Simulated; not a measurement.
`NCSS` and `NC(O)SS` differ in one atom or group.

PBE0-D4/def2-TZVP geometries, multiplicity 1. Each molecule was computed in one conformer, which needn't be the lowest.

```
                                                                                  property  `NCSS`
                                                     LUMO energy (ωB97M-V/def2-TZVPP) / eV    1.54
                                                       HOMO–LUMO gap (PBE/def2-TZVPP) / eV    4.01
                                            size of the dipole moment (PBE/def2-TZVPP) / D    0.84
                                                         LUMO energy (PBE/def2-TZVPP) / eV   -1.52
ideal-gas entropy at 298 K and 1 bar (rigid rotor, harmonic PBE0-D4/def2-TZVP) / J/(mol·K)     319
                                          size of the dipole moment (B3LYP/def2-TZVPP) / D    0.78
```

Q: Give the same properties after the change, and the shifts. (Best estimate.)

A: The calculation gave: 
```csv
property,`NC(O)SS`,shift
LUMO energy (ωB97M-V/def2-TZVPP) / eV,1.52,-0.02
HOMO–LUMO gap (PBE/def2-TZVPP) / eV,4.07,0.06
size of the dipole moment (PBE/def2-TZVPP) / D,1.83,0.99
LUMO energy (PBE/def2-TZVPP) / eV,-1.54,-0.02
"ideal-gas entropy at 298 K and 1 bar (rigid rotor, harmonic PBE0-D4/def2-TZVP) / J/(mol·K)",339,20
size of the dipole moment (B3LYP/def2-TZVPP) / D,1.81,1.03
```

The zero-point energy changes by 12.2 kJ/mol with +3 modes. Dipoles are sizes alone; their direction can turn.

B3LYP here is the variant with VWN-RPA as its local correlation; programs differ in this.

Positive LUMOs are unbound, so they and the gaps depend on the basis.

Wall-clock times of runs on species here (9 to 10 atoms): PBE0-D4/def2-TZVPP single point (2 runs), 3.4 to 14 s each; B97M-V/def2-TZVPP single point (2 runs), 11 to 23 s each; wB97M-V/def2-TZVPP single point (2 runs), 13 to 28 s each; PBE0-D4/def2-TZVP relaxation (2 runs), 33 s to 2.6 min each; PBE0-D4/def2-TZVP vibrational analysis (2 runs), 2 to 6.7 min each. They ran on 2 to 4 threads of Arm Neoverse V2 (where recorded). Some hosts were shared, and the program was a development build.
